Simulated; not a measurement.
Input for the program: R-B3LYP/def2-TZVPPD on CH5N (SMILES CN) with ghost functions, monomers drawn apart or pushed together. Files ending in .json are basis or fitting sets from the Basis Set Exchange.

Input:
```yaml
crystal:
  periodic: [false, false, false]
  atoms:
    - {symbol: C, position_ang: [-0.72755359, -0.38198412, 3.94748224]}
    - {symbol: N, position_ang: [0.47809181, 0.36804611, 3.58807516]}
    - {symbol: H, position_ang: [-0.61597834, -1.41570815, 3.61857014]}
    - {symbol: H, position_ang: [-1.58014022, 0.03686727, 3.41235451]}
    - {symbol: H, position_ang: [-0.95890104, -0.38585141, 5.01912761]}
    - {symbol: H, position_ang: [1.29867991, -0.01689196, 4.04005363]}
    - {symbol: H, position_ang: [0.40454834, 1.33677170, 3.87503757]}
basis:
  gaussian:
    orbitals: def2-TZVPPD.json
    ghost_atoms:
      - {symbol: S, position_ang: [0.29857264, 0.13114982, -0.13144644]}
      - {symbol: H, position_ang: [0.51332135, 0.25786417, 1.20852788]}
      - {symbol: H, position_ang: [0.57665370, -1.18196172, -0.12453179]}
hamiltonian:
  xc: {name: B3LYP}
scf: {lower_state_search: off}
```

The log:

```
WARN dft: RAYON_NUM_THREADS=2 ignored (pool sized by the plan → 2); use --threads N
Functional definition: B3LYP
these checks for a lower state are left out or cut short: stability, starts, cluster_reference, orbital_swaps, neighbouring_geometries, increment
integrals: 0.14 GiB planned
1067 factors; their error is unknown
mean field: 1.26 GiB planned
mean field evaluation 1: about -2601.9668 eV, gradient 6.1e1 eV
mean field evaluation 2: about -2590.6353 eV, gradient 9.1e1 eV
mean field evaluation 4: about -2609.6865 eV, gradient 5.2e0 eV
mean field evaluation 8: about -2609.7287 eV, gradient 3.9e-2 eV
mean field evaluation 16: about -2609.7287 eV, gradient 2.1e-6 eV
mean field -2609.72870203 eV, -95.9057608618 hartree, gradient 2.1e-6 eV, S^2 0.000000; 0 other end points of the search recorded, 0 dependent functions left out
reference -2609.72894613 eV, -95.9057698325 hartree; 9, 9 occupied and 235, 235 virtual orbitals, 1067 factors
Total energy: -2609.72894613 eV, -95.9057698325 hartree
Checks for a lower state left out: stability, starts, cluster_reference, orbital_swaps, neighbouring_geometries, increment
```

Self-consistency was reached.

Cost: very roughly 4 core-seconds.
